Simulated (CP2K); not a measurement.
# C2HClS (SMILES ClC1=CS1): a chain of runs

We compute a structure relaxation (GFN0-xTB), then a short trajectory (GFN0-xTB) of C2HClS. 

Program for the calculation: CP2K 2026.2.

2 further runs of the same task are left out: 1 that didn't finish, 1 set aside as unsound or not needed.

## Step 1: The system as given

The species is C2HClS (5 atoms), meant as a singlet with charge 0. SMILES: `ClC1=CS1`. The coordinates come from a GFN2-xTB relaxation. The run starts from this shape.

Bond lengths: Cl1–C2 1.654 Å, C2–C3 1.288 Å, C2–S4 1.845 Å, C3–S4 1.851 Å, C3–H5 1.061 Å. Angles: Cl1–C2–C3 151.9°, Cl1–C2–S4 138.2°, C3–C2–S4 69.9°, C2–C3–S4 69.4°, C2–S4–C3 40.8°, C2–C3–H5 153.9°, S4–C3–H5 136.8°.

## Step 2: A structure relaxation at GFN0-xTB (run 1)

Input file molecule.pdb:

```
HETATM    1 Cl   MOL A   1      -2.023  -0.412   0.712  1.00  0.00          CL
HETATM    2 C    MOL A   1      -0.543  -0.030   0.079  1.00  0.00           C
HETATM    3 C    MOL A   1       0.743  -0.093   0.079  1.00  0.00           C
HETATM    4 S    MOL A   1       0.141   0.944  -1.331  1.00  0.00           S
HETATM    5 H    MOL A   1       1.681  -0.410   0.460  1.00  0.00           H
END
```

Input file mol.inp:

```
&GLOBAL
  PROJECT mol
  RUN_TYPE GEO_OPT
  PRINT_LEVEL LOW
&END

&FORCE_EVAL
  METHOD QUICKSTEP
  &DFT
    # Quickstep
    &QS
      METHOD XTB
      EPS_DEFAULT 1.0E-10
      &XTB
        GFN_TYPE 0
        CHECK_ATOMIC_CHARGES F
      &END
    &END
    &POISSON
      PERIODIC NONE
      POISSON_SOLVER ANALYTIC
    &END
    # self-consistent field
    &SCF
      SCF_GUESS ATOMIC
      EPS_SCF 1.0E-07
      MAX_SCF 150
      ADDED_MOS 4
      &DIAGONALIZATION
        ALGORITHM STANDARD
      &END
      &MIXING
        METHOD DIRECT_P_MIXING
        ALPHA 0.4
      &END
      &SMEAR ON
        METHOD FERMI_DIRAC
        ELECTRONIC_TEMPERATURE [K] 300
      &END
    &END
    # extra output
    &PRINT
      &MOMENTS
        PERIODIC F
        REFERENCE COM
        MAX_MOMENT 1
      &END
      &MULLIKEN OFF
      &END
      &HIRSHFELD OFF
      &END
    &END
  &END
  &SUBSYS
    # vacuum box
    &CELL
      ABC 11.7 9.4 10
      PERIODIC NONE
    &END
    &TOPOLOGY
      COORD_FILE_NAME molecule.pdb
      COORD_FILE_FORMAT PDB
      CONN_FILE_FORMAT OFF
      &CENTER_COORDINATES
      &END
    &END
  &END
&END

# ionic moves
&MOTION
  &GEO_OPT
    OPTIMIZER BFGS
    MAX_ITER 100
    MAX_FORCE 4.5E-04
    RMS_FORCE 3.0E-04
  &END
  &PRINT
    &TRAJECTORY
      &EACH
        GEO_OPT 1
      &END
    &END
    &FORCES ON
      &EACH
        GEO_OPT 1
      &END
    &END
    &RESTART OFF
    &END
    &RESTART_HISTORY OFF
    &END
  &END
&END
```

Started as:

```bash
OMP_NUM_THREADS=1 cp2k.psmp -i mol.inp -o mol.out
```

Log (excerpt; [...] marks lines left out):

```text
CP2K| version string:                                       CP2K version 2026.2
[...]
 GLOBAL| Method name                                                        CP2K
[...]
 GLOBAL| Run type                                                        GEO_OPT
[...]
                             - Atoms:                                          5
[...]
                             - Spherical basis functions:                     28
[...]
 Number of electrons:                                                         22
[...]
 ENERGY| Total FORCE_EVAL ( QS ) energy [hartree]            -12.194632738447247
[...]
 OPT| Step number                                                              0
[...]
 OPT| Total energy [hartree]                                      -12.1946327384
[...]
 OPT| Step number                                                             20
[...]
 OPT| Total energy [hartree]                                      -12.2240171163
[...]
 OPT| Step number                                                             21
[...]
 OPT| Total energy [hartree]                                      -12.2240173268
[...]
 ***                    GEOMETRY OPTIMIZATION COMPLETED                      ***
[...]
  Fermi energy:                                                -0.34828892526415
[...]
 TB_DIPOLE| Moment [Debye]         -9.97279883      -6.68628115      10.01805477
 TB_DIPOLE| Derivative [a.u.]       0.00000000       0.00000000       0.00000000
 ENERGY| Total FORCE_EVAL ( QS ) energy [hartree]            -12.224017326818194
[...]
```

It took 0.67 s on 1 thread of Arm Neoverse N1, shared host; peak memory 0.14 GiB.

Step by step:

| step | energy from the first frame kept (eV) | largest force (eV/Å) |
| --- | --- | --- |
| 1 | 0.0000 | 0.5539 |
| 2 | -0.0160 | 0.5257 |
| 3 | -0.0207 | 0.3722 |
| 4 | -0.0249 | 0.2003 |
| 5 | -0.0264 | 0.2743 |
| 6 | -0.0303 | 0.3664 |
| 7 | -0.0533 | 0.7605 |
| 8 | -0.3376 | 3.6545 |
| 9 | -0.4735 | 2.9749 |
| 10 | 0.3847 | 10.8996 |
| 11 | -0.5695 | 1.2109 |
| 12 | -0.4298 | 4.1537 |
| 13 | -0.6855 | 0.7203 |
| 14 | -0.7137 | 0.5104 |
| 15 | -0.7612 | 0.6991 |
| 16 | -0.7757 | 0.2752 |
| 17 | -0.7824 | 0.1510 |
| 18 | -0.7856 | 0.1468 |
| 19 | -0.7861 | 0.0823 |
| 20 | -0.7862 | 0.0274 |
| 21 | -0.7862 | 0.0178 |
| 22 | -0.7862 | 0.0178 |

After the run. Bond lengths: Cl1–C2 1.516 Å, C2–C3 1.294 Å, C3–S4 1.796 Å, C3–H5 1.087 Å. Angles: Cl1–C2–C3 179.7°, C2–C3–S4 126.7°, C2–C3–H5 118.8°, S4–C3–H5 114.5°.

## Step 3: Molecular dynamics at GFN0-xTB (NVE dynamics) (run 2)

Input file molecule.pdb:

```
HETATM    1 Cl   MOL A   1       3.956   3.897   6.198  1.00  0.00          CL
HETATM    2 C    MOL A   1       5.340   4.212   5.665  1.00  0.00           C
HETATM    3 C    MOL A   1       6.519   4.485   5.204  1.00  0.00           C
HETATM    4 S    MOL A   1       6.903   5.493   3.769  1.00  0.00           S
HETATM    5 H    MOL A   1       7.388   4.079   5.715  1.00  0.00           H
END
```

Input file qs.inp:

```
&GLOBAL
 PROJECT_NAME qs
 RUN_TYPE MD
 PRINT_LEVEL LOW
 SEED 396
&END
&FORCE_EVAL
 METHOD QS
 &DFT
  ! Quickstep
  &QS
   METHOD XTB
   EPS_DEFAULT 1.0E-10
   &XTB
    GFN_TYPE 0
    CHECK_ATOMIC_CHARGES F
   &END
  &END
  &POISSON
   PERIODIC NONE
   POISSON_SOLVER ANALYTIC
  &END
  &SCF
   SCF_GUESS ATOMIC
   EPS_SCF 1.0E-07
   MAX_SCF 150
   ADDED_MOS 4
   &DIAGONALIZATION
    ALGORITHM STANDARD
   &END
   &MIXING
    METHOD DIRECT_P_MIXING
    ALPHA 0.4
   &END
   &SMEAR ON
    METHOD FERMI_DIRAC
    ELECTRONIC_TEMPERATURE [K] 300
   &END
  &END
  &PRINT
   &MOMENTS
    PERIODIC F
    REFERENCE COM
    MAX_MOMENT 1
   &END
   &MULLIKEN OFF
   &END
   &HIRSHFELD OFF
   &END
  &END
 &END
 ! atoms, cell and kinds
 &SUBSYS
  ! box in angstrom
  &CELL
   ABC 11.4 9.6 10.4
   PERIODIC NONE
  &END
  &TOPOLOGY
   COORD_FILE_NAME molecule.pdb
   COORD_FILE_FORMAT PDB
   CONN_FILE_FORMAT OFF
   &CENTER_COORDINATES
   &END
  &END
 &END
&END
&MOTION
 &MD
  ENSEMBLE NVE
  STEPS 50
  TIMESTEP 0.25
  TEMPERATURE 300
 &END
 &PRINT
  &TRAJECTORY
   &EACH
    MD 1
   &END
  &END
  &FORCES ON
   &EACH
    MD 1
   &END
  &END
  &RESTART OFF
  &END
  &RESTART_HISTORY OFF
  &END
 &END
&END
```

Started as:

```bash
OMP_NUM_THREADS=1 cp2k.psmp qs.inp > qs.out
```

Log (excerpt; [...] marks lines left out):

```text
CP2K| version string:                                       CP2K version 2026.2
[...]
 GLOBAL| Method name                                                        CP2K
[...]
 GLOBAL| Run type                                                             MD
[...]
                             - Atoms:                                          5
[...]
                             - Spherical basis functions:                     28
[...]
 Number of electrons:                                                         22
[...]
 ENERGY| Total FORCE_EVAL ( QS ) energy [hartree]            -12.224016560454084
[...]
 MD| Step number                                                               1
[...]
  Fermi energy:                                                -0.35142785964011
[...]
 TB_DIPOLE| Moment [Debye]         -9.89969898      -6.59167863      10.23914752
 TB_DIPOLE| Derivative [a.u.]       0.00013312       0.00005034       0.00018492
 EEQ| Molecular solver time[s]                                             0.000
[...]
 ENERGY| Total FORCE_EVAL ( QS ) energy [hartree]            -12.221972254931957
[...]
 MD| Temperature [K]                             156.678273           167.449204
[...]
```

Run time: 1.1 s. Hardware: 1 thread of Arm Neoverse N1, shared host; peak memory 0.14 GiB.

Steps, from the record of the run:

| step | potential energy change (eV) | largest force (eV/Å) | temperature (K) |
| --- | --- | --- | --- |
| 0 | 0.0000 | 0.0569 | 300 |
| 3 | 0.0032 | 0.3694 | 292 |
| 6 | 0.0122 | 0.7488 | 269 |
| 9 | 0.0239 | 1.0357 | 238 |
| 12 | 0.0349 | 1.2007 | 210 |
| 15 | 0.0430 | 1.2315 | 189 |
| 18 | 0.0483 | 1.1390 | 176 |
| 21 | 0.0528 | 0.9776 | 164 |
| 24 | 0.0591 | 0.8806 | 148 |
| 27 | 0.0679 | 0.9873 | 125 |
| 30 | 0.0771 | 1.2211 | 101 |
| 33 | 0.0824 | 1.3966 | 88 |
| 36 | 0.0807 | 1.4041 | 92 |
| 39 | 0.0734 | 1.2335 | 111 |
| 42 | 0.0649 | 0.9465 | 133 |
| 45 | 0.0589 | 0.6314 | 148 |
| 48 | 0.0563 | 0.7147 | 155 |
| 50 | 0.0556 | 0.8392 | 157 |

## Step 4: What came out

| quantity | value |
| --- | --- |
| run 1, GFN0-xTB: total energy at the end | -12.22402 Eh |
| run 1, GFN0-xTB: dipole moment (from atomic charges alone) | 15.64 D |
| run 1, GFN0-xTB: dispersion energy | -3.45 kJ/mol |
| run 2, GFN0-xTB: potential energy of the last frame | -12.22197 Eh |

**Reading.** The dipole (run 1, GFN0-xTB) comes from point charges on the atoms alone, without atomic dipoles, so it is partial. The optimisation (run 1, GFN0-xTB) took 21 steps and changed the energy by -0.800 eV. Bonds broke or formed on the way. The run spans only 12 fs, so it is not equilibrated: the temperature averages 121 K over its second half, against 300 K at the start, as kinetic energy flows into the vibrations of a start near a minimum.
